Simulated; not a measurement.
**quartet CH5Si: levels of theory compared**

We compute a comparison of 6 runs (U-r2SCAN0/STO-3G, U-wB97X/STO-3G, UBLYP/STO-3G, UPBE/STO-3G, UMP2/STO-3G, UBCCD(T)/STO-3G) of quartet CH5Si. 

The calculation is run with an electronic-structure code.

52 further runs of the same task are left out: 52 set aside as unsound or not needed.

## 1. The structure to begin with

The species is CH5Si (7 atoms), meant as a quartet with charge 0. As SMILES of the parent species, `C[SiH2]`. Geometry: relaxed at PBE0-D4/def2-TZVP. That shape belongs to the parent species and isn't relaxed for this state.

Bond lengths: C1–Si2 1.875 Å, C1–H3 1.094 Å, C1–H4 1.092 Å, C1–H5 1.092 Å, Si2–H6 1.491 Å, Si2–H7 1.490 Å. Angles: C1–Si2–H6 111.8°, C1–Si2–H7 111.8°, Si2–C1–H3 110.5°, Si2–C1–H4 110.8°, Si2–C1–H5 110.8°, H6–Si2–H7 109.5°, H3–C1–H4 108.1°, H3–C1–H5 108.2°, H4–C1–H5 108.3°.

## 2. A single-point energy at U-r2SCAN0/STO-3G (run 1)

job.yaml reads:

```yaml
crystal:
  periodic: [false, false, false]
  atoms:
    - {symbol: C, position_ang: [-0.122600, -0.803200, 0.095200]}
    - {symbol: Si, position_ang: [0.176200, 1.034800, 0.314000]}
    - {symbol: H, position_ang: [-0.204800, -1.054900, -0.966600]}
    - {symbol: H, position_ang: [0.699200, -1.383300, 0.519500]}
    - {symbol: H, position_ang: [-1.047100, -1.107700, 0.589500]}
    - {symbol: H, position_ang: [-0.951500, 1.846400, -0.225700]}
    - {symbol: H, position_ang: [1.450600, 1.468000, -0.326000]}
basis:
  gaussian:
    orbitals: STO-3G
magnetization:
  spin_polarized: true
  initial_magnetization: 3
hamiltonian:
  xc: {name: r2SCAN0}
accuracy: high
```

Started as:

```bash
$ dft run job.yaml --threads 1 --pin off --max-ram 2610MiB --events-out events.jsonl --progress --plain --runs-dir runs
```

What it wrote:

```text
Warning: RAYON_NUM_THREADS=1 ignored (pool sized by the plan → 1); use --threads N
Functional definition: r2SCAN0
  name "r2SCAN0"
  parameter a = 0.25
  parameter k0 = 0.174
  parameter k1 = 0.065
  parameter a1 = 4.9479
  exchange = (1 - a)*r2scan_x(k0 = k0, k1 = k1, a1 = a1) + a*exact_x
  correlation = r2scan_c
334 factors; integrals over basis functions are off by at most 7.8e-9 eV
mean field evaluation 1: about -8875.5703 eV, gradient 7.1e0 eV
mean field evaluation 2: about -8875.8345 eV, gradient 8.3e0 eV
mean field evaluation 4: about -8876.5596 eV, gradient 1.1e0 eV
mean field evaluation 8: about -8876.6288 eV, gradient 7.4e-2 eV
mean field evaluation 16: about -8876.6290 eV, gradient 9.7e-5 eV
mean field evaluation 32: about -8876.3948 eV, gradient 1.4e0 eV
mean field -8876.62898815 eV, -326.2100985194 hartree, gradient 5.5e-8 eV, S^2 3.753433; 2 other end points of the search recorded, 0 dependent functions left out
reference -8876.62898890 eV, -326.2100985469 hartree; 14, 11 occupied and 5, 8 virtual orbitals, 334 factors
Total energy: -8876.62898890 eV, -326.2100985469 hartree
```

Wall time 6.6 s (1 thread of Arm Neoverse V1, shared host); peak memory 0.24 GiB.

## 3. The energy at U-wB97X/STO-3G (run 2)

job.yaml, as its differences from that of step 2:

```diff
@@ -17,3 +17,3 @@
 hamiltonian:
-  xc: {name: r2SCAN0}
+  xc: {name: wB97X}
 accuracy: high
```

Started as:

```bash
$ dft run job.yaml --threads 1 --pin off --max-ram 2610MiB --events-out events.jsonl --progress --plain --runs-dir runs
```

What it wrote (excerpt; [...] marks lines left out):

```text
Warning: RAYON_NUM_THREADS=1 ignored (pool sized by the plan → 1); use --threads N
Functional definition: wB97X
  name "wB97X"
[...]
      + exact_x_lr(omega)
[...]
      + integral(e_c_pw_opposite_spin*poly(b97_u_opposite, 1, cos1, cos2, cos3, cos4))
334 factors; integrals over basis functions are off by at most 7.8e-9 eV
160 factors; integrals over basis functions are off by at most 1.2e-9 eV
[...]
mean field -8877.25854885 eV, -326.2332344481 hartree, gradient 4.8e-8 eV, S^2 3.753025; 2 other end points of the search recorded, 0 dependent functions left out
reference -8877.25854717 eV, -326.2332343867 hartree; 14, 11 occupied and 5, 8 virtual orbitals, 334 factors
Total energy: -8877.25854717 eV, -326.2332343867 hartree
```

It took 13 s on 1 thread of Arm Neoverse V1, shared host; peak memory 0.43 GiB.

Runs 3 to 5 aren't shown in full; the table further down has their settings and results.

## 4. A single-point energy at UBCCD(T)/STO-3G (run 6)

job.yaml reads:

```yaml
crystal:
  periodic: [false, false, false]
  atoms:
    - symbol: C
      position_ang: [-0.122600, -0.803200, 0.095200]
    - symbol: Si
      position_ang: [0.176200, 1.034800, 0.314000]
    - symbol: H
      position_ang: [-0.204800, -1.054900, -0.966600]
    - symbol: H
      position_ang: [0.699200, -1.383300, 0.519500]
    - symbol: H
      position_ang: [-1.047100, -1.107700, 0.589500]
    - symbol: H
      position_ang: [-0.951500, 1.846400, -0.225700]
    - symbol: H
      position_ang: [1.450600, 1.468000, -0.326000]
basis:
  gaussian:
    orbitals: STO-3G
magnetization:
  spin_polarized: true
  initial_magnetization: 3
correlation:
  method: bccd_t
  frozen_orbitals: {C: 1, H: 0, Si: 5}
accuracy: high
scf:
  omitted_lower_state_checks: [cluster_reference, increment]
```

Started as:

```bash
$ dft run job.yaml --threads 1 --pin off --max-ram 2610MiB --events-out events.jsonl --progress --plain --runs-dir runs
```

What it wrote:

```text
Warning: RAYON_NUM_THREADS=1 ignored (pool sized by the plan → 1); use --threads N
[... 12 lines left out ...]
6 core orbitals not correlated: weight in the atoms' cores, before any rotation towards them, 1.000 or more for the frozen orbitals, at most 0.000 for the correlated occupied ones
[... 60 lines left out ...]
Total energy: -8858.28381570 eV, -325.5359258667 hartree
Checks for a lower state left out: cluster_reference, increment
```

Run time: 0.48 s. Hardware: 1 thread of Arm Neoverse V1, shared host.

## 5. Overview of the runs

```csv
run,level,frozen core orbitals,energy (Eh),⟨S²⟩,wall time
1,U-r2SCAN0/STO-3G,–,-326.210099,3.753,6.6 s
2,U-wB97X/STO-3G,–,-326.233234,3.753,13 s
3,UBLYP/STO-3G,–,-326.185764,3.750,9.9 s
4,UPBE/STO-3G,–,-326.032030,3.751,8.4 s
5,UMP2/STO-3G,6,-325.502302,3.751,0.2 s
6,UBCCD(T)/STO-3G,6,-325.535926,3.751,0.48 s
```

## 6. Outcome

| quantity | value |
| --- | --- |
| run 6: total energy | -325.53593 Eh |
| run 6: correlation energy (6 core orbitals frozen) | -109.9 mEh |
| run 6: (T) correction | -1.29 mEh |
| run 6: ⟨S²⟩ of the reference determinant | 3.751 |

In words: Totals of different functionals can't be ranked against each other. In runs 1, 2, 3, 4, 5, 6 the basis is minimal, so the values are rough. All runs together took 39 s, the longest 13 s.
